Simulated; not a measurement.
Input (B3LYP-D3(BJ)/def2-TZVP):

Input:
```yaml
crystal:
  periodic: [false, false, false]
  atoms:
    - {symbol: N, position_ang: [-0.01375643, -0.00392410, 1.57176980]}
    - {symbol: C, position_ang: [0.00242086, 0.01291698, -1.20064330]}
    - {symbol: C, position_ang: [-0.01506537, 1.13348412, 0.89858361]}
    - {symbol: C, position_ang: [-0.00455598, -1.13302918, 0.88490390]}
    - {symbol: C, position_ang: [0.00379093, -1.18345034, -0.50116680]}
    - {symbol: C, position_ang: [-0.00717498, 1.20065833, -0.48677022]}
    - {symbol: H, position_ang: [0.00878712, 0.01942885, -2.28146731]}
    - {symbol: H, position_ang: [-0.02266667, 2.03216301, 1.50198439]}
    - {symbol: H, position_ang: [-0.00406593, -2.03901147, 1.47738491]}
    - {symbol: H, position_ang: [0.01133628, -2.13117525, -1.01738347]}
    - {symbol: H, position_ang: [-0.00840184, 2.15467231, -0.99131558]}
basis:
  gaussian:
    orbitals: def2-TZVP
hamiltonian:
  xc: b3lyp
  dispersion: d3bj
relax: {f_tol: 0.002, max_steps: 150}
```

End of the output:

```
reference -6758.73673279 eV, -248.3789936936 hartree; 21, 21 occupied and 195, 195 virtual orbitals, 1275 factors
relax step   4: F+E_penalty+E_count = -6759.20395754 eV  Δ(F+E_penalty+E_count) = -5.410e-5 eV  max|allowed force component| = 1.775e-2 eV/Å  Δτ_max = 0.0030 Å  (33 SCF iters, accepted)
these checks for a lower state are left out or cut short: starts, cluster_reference, orbital_swaps, neighbouring_geometries, increment
integrals: 0.13 GiB planned
1275 factors; their error is unknown
mean field: 1.27 GiB planned
mean field -6758.73651571 eV, -248.3789857162 hartree, gradient 1.4e-5 eV, S^2 0.000000; 0 other end points of the search recorded, 0 dependent functions left out
the calculation of the forces begins
reference -6758.73676720 eV, -248.3789949584 hartree; 21, 21 occupied and 195, 195 virtual orbitals, 1275 factors
relax step   5: F+E_penalty+E_count = -6759.20397528 eV  Δ(F+E_penalty+E_count) = -1.774e-5 eV  max|allowed force component| = 1.028e-3 eV/Å  Δτ_max = 0.0009 Å  (34 SCF iters, accepted)
integrals: 0.13 GiB planned
1275 factors; their error is unknown
mean field: 1.27 GiB planned
mean field evaluation 64: about -6758.7365 eV, gradient 1.1e-2 eV
mean field -6758.73651571 eV, -248.3789857162 hartree, gradient 1.4e-5 eV, S^2 0.000000; 1 other end points of the search recorded, 0 dependent functions left out
the calculation of the forces begins
reference -6758.73676720 eV, -248.3789949584 hartree; 21, 21 occupied and 195, 195 virtual orbitals, 1275 factors
Total energy: -6759.20422677 eV, -248.3961737808 hartree
Atom 0 at    -0.013902    -0.004022     1.587276 Å, force    -0.000042     0.000031    -0.000341 eV/Å
Atom 1 at     0.002511     0.012933    -1.202805 Å, force    -0.000009    -0.000050     0.000767 eV/Å
Atom 2 at    -0.015070     1.139429     0.902214 Å, force     0.000043    -0.000288     0.000488 eV/Å
Atom 3 at    -0.004599    -1.139063     0.888430 Å, force     0.000090     0.000236     0.000532 eV/Å
Atom 4 at     0.003827    -1.184612    -0.501002 Å, force    -0.000081    -0.000144     0.000122 eV/Å
Atom 5 at    -0.007146     1.201858    -0.486564 Å, force     0.000033     0.000220     0.000152 eV/Å
Atom 6 at     0.008876     0.019511    -2.285272 Å, force     0.000020     0.000005    -0.001028 eV/Å
Atom 7 at    -0.022699     2.050490     1.491329 Å, force    -0.000014    -0.000240    -0.000130 eV/Å
Atom 8 at    -0.003819    -2.057215     1.466482 Å, force    -0.000029     0.000241    -0.000162 eV/Å
Atom 9 at     0.011201    -2.136536    -1.015101 Å, force     0.000020    -0.000257    -0.000198 eV/Å
Atom 10 at    -0.008533     2.159962    -0.989106 Å, force    -0.000032     0.000245    -0.000204 eV/Å
Dipole moment:     0.002735     0.002823    -0.464531 e Å
```
